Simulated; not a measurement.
System: chalcopyrite CuGaS2. Method: LDA (PAW).

Run with plane-wave cutoff 520 eV, 10×10×10 k mesh, Fermi–Dirac smearing 0.01 eV, no spin polarisation, scalar-relativistic PAW data made under PBE.

On both sides of the equilibrium volume: at 17.361 Å³/atom the pressure is 2.04 GPa and the direct gap at Γ 1.011 eV; at 18.070 Å³/atom they are -1.82 GPa and 0.799 eV. The fitted bulk modulus is 96.4 GPa.

Q: Work out the volume deformation potential of this gap and its pressure coefficient, in two ways.

A: a_V = dE_g/d ln V = (0.799 − 1.011)/ln(18.070/17.361) = -5.30 eV. Since dP = −B d ln V, dE_g/dP = −a_V/B = 55 meV/GPa. Straight from the pressures: (1.011 − 0.799)/(2.04 − (-1.82)) = 55 meV/GPa. At this level and over this range the gap at Γ widens under pressure.

Spin–orbit coupling is not included.

Note: the bulk modulus comes from volumes at which shape and atoms were relaxed.
